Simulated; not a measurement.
Born–Oppenheimer molecular dynamics of H8Si2 (10 atoms, charge 0, multiplicity 1). It starts at the highest image of a converged band. Of that band: Neighbouring images differ by up to 2.4 eV, so the band resolves the path poorly. A vibrational analysis at the climbing image gives one clearly imaginary mode, 1629i cm⁻¹: a first-order saddle point.

These are results of an electronic-structure code, RKS PBE-D4/6-31G*, not measurements.

* ensemble: NVE (velocity Verlet)
* time step: 0.5 fs
* steps asked: 200
* starting velocities drawn for: 300 K
* seed: 4789

First frame:

```xyz
10
Properties=species:S:1:pos:R:3
Si -0.303 0.036 -0.002
Si -0.094 -0.024 2.649
H -1.111 -0.168 3.752
H 0.869 -1.172 2.708
H 0.643 1.270 2.821
H 1.206 0.163 0.283
H -0.581 1.317 -0.741
H -0.401 -1.323 -0.631
H -1.997 -0.060 0.268
H -1.364 -0.038 1.236
```

Problem. What does the run give?

Solution. The run went to its last step.

- steps done: 200
- time covered: 100 fs
- mean temperature over the second half: 2614 K
- spread of the potential energy over the second half: 28.0 meV per atom
- mean potential energy of the second half above the start: -239.2 meV per atom

The conserved energy stayed within 0.21 meV per atom of its start (net change 0.11 meV per atom), so the integration is sound. The system heated up, since it started high on the potential surface and ran downhill. A run of 0.1 ps of so small a system gives no equilibrium averages. The orbitals stay closed-shell, which can raise the energy where a bond breaks towards radicals; this wasn't checked here.

Problem. What happens to the structure?

Solution. The step under study would form Si1–H9, Si2–H10 and break Si1–Si2, H9–H10. These pairs go: Si1–H9 1.72 → 15.31 Å, Si2–H10 1.90 → 14.61 Å, Si1–Si2 2.66 → 2.62 Å, H9–H10 1.16 → 0.82 Å. In the last frame they stand as before the step (other bonds may differ from the relaxed reactants and products). Also parted: Si1–H10 1.63 → 14.58 Å. It ends as H2 + H6Si2. Pairs count as bonded within 1.25 times the sum of covalent radii (0.12 Å more for H–H). Another seed would give other details.

Problem. How do temperature and energy run in time?

Solution. 
```tsv
time (fs)	T (K)	potential energy less start (eV)	conserved less start (meV/atom)
0.0	300	0.000	0.00
8.0	588	-0.297	0.09
16.0	2541	-2.318	-0.05
24.0	2912	-2.702	-0.02
32.0	2959	-2.750	-0.08
40.0	2712	-2.496	-0.13
48.0	2354	-2.125	-0.14
56.0	2489	-2.265	-0.14
64.0	2860	-2.648	-0.09
72.0	3040	-2.834	0.00
80.0	2677	-2.457	0.13
88.0	2331	-2.099	0.20
96.0	2257	-2.022	0.19
```

Run time: 2.6 min on 1 thread of AMD EPYC 9R45 96-Core Processor (Zen 5), with other jobs on the host, peak memory 0.12 GiB.
